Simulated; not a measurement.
Atom: strontium atom, Sr, charge 0, multiplicity 1.

Parts of the frozen-core correlation energy in def2-TZVPPD (unnamed code hartree). Frozen orbitals: 4; correlated occupied orbitals by spin: 1 and 1; virtual: 35 and 35. Spin-orbit coupling is left out. Past Kr the def2 sets carry scalar-relativistic core potentials. The restricted reference is unstable.

| term | value |
|---|---|
| reference (HF) | -30.34712 |
| MP2 opposite-spin | -0.01737 |
| MP2 same-spin | 0.00000 |
| CCSD correlation | -0.02568 |
| (T) | 0.00000 |
| T1 diagnostic | 0.014 |
| largest doubles amplitude | 0.121 |
